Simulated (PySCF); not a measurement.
fluorochloroethylene, C2H2ClF, SMILES C=C(F)Cl, point group Cs.

Force field and properties: B3LYP/pcSseg-1 (PySCF, grid level 2). Vibrational terms come from second-order perturbation theory with semi-diagonal cubic constants, by steps of ±0.6 along the normal coordinates of each isotopologue. The parent has the commonest isotopes.

Equilibrium geometry (Å):

```json
{"atom": "C1", "x": "-0.7360", "y": "-0.2118", "z": "0.0397"}
{"atom": "C2", "x": "0.5049", "y": "0.2250", "z": "-0.0771"}
{"atom": "F3", "x": "0.8037", "y": "1.4628", "z": "-0.4786"}
{"atom": "Cl4", "x": "1.9379", "y": "-0.7006", "z": "0.2596"}
{"atom": "H5", "x": "-1.5579", "y": "0.4554", "z": "-0.1984"}
{"atom": "H6", "x": "-0.9402", "y": "-1.2228", "z": "0.3685"}
```

An isotope shift is δ(isotopologue) − δ(parent), that is, the negative of the change in the averaged GIAO shielding; n counts bonds from the nearest label (0: the labelled atom itself). These are computed values; those of heavy atoms are rounded to 5 ppb, about the numerical noise. One-bond deuterium shifts of ¹³C at such levels come out too large, by a quarter to a half.

(1) What isotope shifts arise with ²H at 6?

(2) What isotope shifts arise with ¹³C at 2?

(3) What isotope shifts arise with ¹³C at 1, ²H at 6?

Answers

(1) 
| nucleus | n | 0 K (ppb) | 298.15 K (ppb) |
| --- | --- | --- | --- |
| H6 | 0 | -85 | -82 |
| C1 | 1 | -285 | -290 |
| C2 | 2 | -40 | -30 |
| H5 | 2 | -11 | -12 |
| F3 | 3 | -580 | -465 |
| Cl4 | 3 | -660 | -555 |

(2) 
```csv
nucleus,n,0 K (ppb),298.15 K (ppb)
C2,0,-40,-35
C1,1,-35,-30
F3,1,-145,-135
Cl4,1,-260,-225
H5,2,-2,-2
H6,2,-2,-2
```

(3) 
```tsv
nucleus	n	0 K (ppb)	298.15 K (ppb)
C1	0	-310	-315
H6	0	-88	-84
C2	1	-70	-55
H5	1	-13	-14
F3	2	-640	-520
Cl4	2	-765	-640
```

The PySCF run behind this (6 atoms in its input) took 13 min on one thread of Arm Neoverse V1, with a peak memory of 0.46 GiB. The host was shared, so the time is rough.
